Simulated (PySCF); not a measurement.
**EPR parameters of C4H9O2**

C4H9O2 (doublet state).
Structure used (GFN2-xTB), in Å, numbered top down from 1:
```
atom  x, y, z in Å
C1    -1.936    0.307   -0.388
C2    -0.566    0.359    0.279
O3     0.100    1.604   -0.008
C4     0.289   -0.794   -0.099
C5     1.649   -0.954    0.463
O6     2.043    0.044    1.362
H7    -2.474   -0.580   -0.066
H8    -1.829    0.276   -1.472
H9    -2.512    1.188   -0.118
H10   -0.686    0.401    1.372
H11    0.188    1.685   -0.965
H12   -0.026   -1.476   -0.867
H13    1.732   -1.910    1.007
H14    2.382   -1.022   -0.369
H15    1.641    0.879    1.077
```

The hyperfine couplings belong to this conformer and change with its torsions.

The species is `C[C@H](O)[CH]CO` [radical].

Method used: PySCF, UKS B3LYP, pcH-1 on C H O, non-relativistic, mean-field spin-orbit, GIAO. Geometry: GFN2-xTB, one conformer, isolated molecule. Couplings are sensitive to structure, and on GFN2-xTB geometries they can be far from those on DFT ones. No stability test was run, so a lower SCF solution isn't excluded.

| Item | Value |
| --- | --- |
| g1, g2, g3 | 2.00208, 2.00228, 2.00291 |
| g_iso | 2.00242 |
| Form of g | rhombic: the two nearest values differ by 24 % of g3 − g1 |
| ⟨S²⟩ | 0.7540 (exact 0.7500) |

Hyperfine couplings atom by atom, in G; T1 to T3 are the principal values of the dipolar part (MHz turned into gauss with g_iso; 10 G = 1 mT):

```tsv
atom	isotope	a_iso	T1	T2	T3	Mulliken spin population
C1	13C	0.7	-0.5	0.0	0.5	0.00
C2	13C	-9.8	-0.7	-0.2	0.9	-0.05
O3	17O	-13.6	-7.5	3.6	3.9	0.05
C4	13C	30.7	-27.9	-27.7	55.6	0.99
C5	13C	-12.6	-1.0	0.3	0.6	-0.08
O6	17O	-0.5	-0.5	0.0	0.4	0.00
H7	1H	1.5	-1.2	-0.9	2.0	0.00
H8	1H	-0.5	-1.1	-0.9	2.0	0.00
H9	1H	-0.2	-0.6	-0.6	1.2	0.00
H10	1H	23.6	-2.2	-0.9	3.1	0.03
H11	1H	-1.5	-3.0	-0.4	3.4	0.01
H12	1H	-21.5	-13.4	-0.1	13.4	-0.04
H13	1H	47.8	-2.0	-1.1	3.1	0.05
H14	1H	44.7	-1.8	-1.3	3.2	0.05
H15	1H	-0.1	-1.3	-1.2	2.5	0.00
```

The largest Mulliken spin populations are on C4 (+0.99) and C5 (-0.08). C4 is the only atom above +0.15. The positive populations add up to 1.18 and the negative ones to -0.18, together 2S = 1. The angles at C4 add up to 359.7°, so it is planar; its axial dipolar tensor and the negative coupling of its proton fit spin in a p orbital normal to that plane.

Axes: g2 points within 6° of the C4–C5 bond.

Under fast tumbling the dipolar parts average out, and these isotropic splittings remain: 1 × 1H (H13, I = 1/2, 2 lines) with 4.78 mT, 1 × 1H (H14, I = 1/2, 2 lines) with 4.47 mT, 1 × 1H (H10, I = 1/2, 2 lines) with 2.36 mT, 1 × 1H (H12, I = 1/2, 2 lines) with 2.15 mT and 1 × 1H (H11, I = 1/2, 2 lines) with 0.15 mT.

The 13C coupling of C4 (86.0 MHz) shows only in satellite lines or after enrichment, since that isotope makes up about 1.07 % of natural carbon.

The 17O coupling of O3 (-38.2 MHz) shows only in satellite lines or after enrichment, since that isotope makes up about 0.038 % of natural oxygen.

The PySCF run behind this (15 atoms in its input) needed 44 s (wall time) on one thread of Arm Neoverse V2, with a peak memory of 0.88 GiB. The host was shared with other jobs, which can slow a run.
